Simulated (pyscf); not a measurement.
Structures and frequencies: ωB97X-D3(BJ)/def2-SVP in PySCF.

### Question
For HO–SiH(F)–F (SMILES O[SiH](F)F) + HF (SMILES F) + H₂O (SMILES O) → F–SiH(F)–F (SMILES F[SiH](F)F) + H₂O (SMILES O) + H₂O (SMILES O), a multi-bond step (singlet surface; O–Si, F–H, H–O broken, F–Si, H–O, H–O formed), PBE/def2-TZVP gives ΔE‡ = -8.9 kJ/mol and ΔE = -36.3 kJ/mol (zero: the separated reactants). In which direction and how far do B3LYP-D3(BJ)/def2-TZVP, M06-2X/def2-TZVP, ωB97M-D3(BJ)/def2-TZVP move these?

### Answer
B3LYP-D3(BJ): ΔE‡ = 2.8 kJ/mol, ΔE = -35.4 kJ/mol; M06-2X: ΔE‡ = -7.4 kJ/mol, ΔE = -32.2 kJ/mol; ωB97M-D3(BJ): ΔE‡ = -0.2 kJ/mol, ΔE = -34.8 kJ/mol. PBE's barrier lies under all of them, by 1.5 to 11.7 kJ/mol. Its reaction energy matches one of them and lies within 4.1 kJ/mol of the others. On the reactant side the descent ends in a bound adduct, 86.5 kJ/mol under the separated species and 89.6 kJ/mol under the saddle at ωB97X-D3(BJ)/def2-TZVP. On the product side the descent ends in an adduct with a O–Si contact (not fully relaxed), 26.6 kJ/mol under the separated species and 63.1 kJ/mol under the saddle at ωB97X-D3(BJ)/def2-TZVP. At PBE, M06-2X and, barely, ωB97M-D3(BJ) the saddle lies under the separated reactants, which points to a path from their complex (located at ωB97X-D3(BJ) alone). What is counted as broken (O–Si) persists as a longer contact in the product adduct; parting that adduct is a step of its own. This is the saddle that the search found; another between the same sides may lie lower.
